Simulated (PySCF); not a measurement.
A molecule has these computed properties:

- orbital gap (ωB97X/def2-TZVPD, PySCF; gas phase, geometry B3LYP-D3(BJ)/def2-TZVP): 5.74 eV
- highest occupied level (ωB97X/def2-TZVPD, PySCF; gas phase, geometry B3LYP-D3(BJ)/def2-TZVP): -15.25 eV
- highest occupied level (PBE0/def2-TZVPD, PySCF; gas phase, geometry B3LYP-D3(BJ)/def2-TZVP): -12.98 eV
- mean static polarisability (PBE0/def2-TZVPD, PySCF; gas phase, geometry B3LYP-D3(BJ)/def2-TZVP): 40.9 bohr³
- mean static polarisability (ωB97X/def2-TZVPD, PySCF; gas phase, geometry B3LYP-D3(BJ)/def2-TZVP): 40.4 bohr³
- orbital gap (PBE0/def2-TZVPD, PySCF; gas phase, geometry B3LYP-D3(BJ)/def2-TZVP): 1.27 eV

Which substance is it?
A) HBrTe (SMILES Br[TeH])
B) C2H6O (SMILES CCO)
C) H2OTe (SMILES O[TeH])
D) CH3Te⁺, cation, closed-shell singlet (SMILES C[Te+])

D, the cation CH3Te⁺ (SMILES C[Te+]), whose positive charge pulls its levels far down. It was run as a closed-shell singlet; a triplet, not compared here, may lie lower. The others are neutral and differ: C2H6O (SMILES CCO) has orbital gap 12.37 eV (ωB97X/def2-TZVPD, PySCF) and highest occupied level -10.42 eV (ωB97X/def2-TZVPD, PySCF); H2OTe (SMILES O[TeH]) has orbital gap 4.56 eV (PBE0/def2-TZVPD, PySCF; gas phase, geometry PBE0-D3(BJ)/def2-TZVP) and highest occupied level -6.45 eV (PBE0/def2-TZVPD, PySCF; gas phase, geometry PBE0-D3(BJ)/def2-TZVP); HBrTe (SMILES Br[TeH]) has highest occupied level -8.81 eV (ωB97X/def2-TZVPD, PySCF) and mean static polarisability 65.0 bohr³ (ωB97X/def2-TZVPD, PySCF).
